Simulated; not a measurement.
The same path of BClH2 + FH (6 atoms, charge 0, multiplicity 1) was run twice with different band settings. Lost on the way: B1–H2, F5–H6. Made: B1–F5, H2–H6.

Method: RKS B3LYP-D4/def2-TZVP.

Relaxed end points:

```xyz
6
Properties=species:S:1:pos:R:3
B -0.052 -0.357 -0.029
H -0.196 -1.004 0.951
Cl 1.597 -0.089 -0.597
H -0.936 0.035 -0.710
F -0.080 1.763 1.323
H 0.789 1.995 1.088
```

```xyz
6
Properties=species:S:1:pos:R:3
B 0.054 0.630 -0.654
H 0.285 -0.394 2.330
Cl 1.544 -0.122 -1.183
H -0.971 0.039 -0.699
F 0.090 1.869 -0.212
H 0.119 0.322 2.442
```

Common settings: movable images 7; climbing image yes; spring 5.0 eV/Å²; optimiser quadratic models (default); start path through a guess of the saddle point; force threshold 0.05 eV/Å; end points relaxed.

| run | iteration limit |
| --- | --- |
| 1 | 60 |
| 2 | 3 |

What does each run give, and how far can it be trusted?

Run 1: converged after 34 iterations, highest image 0.795 eV above the first end. Neighbouring images differ by up to 1.2 eV, so the band resolves the path poorly. A vibrational analysis at the climbing image gives one clearly imaginary mode, 1248i cm⁻¹: a first-order saddle point.
Run 2: not converged after 3 iterations, highest image 0.806 eV above the first end. The band didn't meet its force threshold, so its energies are provisional: the largest band force was still 4.79 eV/Å, and over the last iterations the top moved between 0.81 and 13.69 eV.
The orbitals stay closed-shell, which can raise the energy where a bond breaks towards radicals; this wasn't checked here.

Run times: 5 timed runs behind this (1 unconverged or failed) lasted 8.3 s to 2.9 min of wall time each (median 19 s), on 4 threads of Arm Neoverse V1. Among them: B3LYP-D4/def2-TZVP vibrational analysis, 19 s; B3LYP-D4/def2-TZVP relaxation (2 runs, 6 atoms), 8.3 to 32 s each; B3LYP-D4/def2-TZVP path search (6 atoms), 2.9 min. This isn't a like-for-like benchmark. The hosts were shared, so the times are rough. The program was a development build.
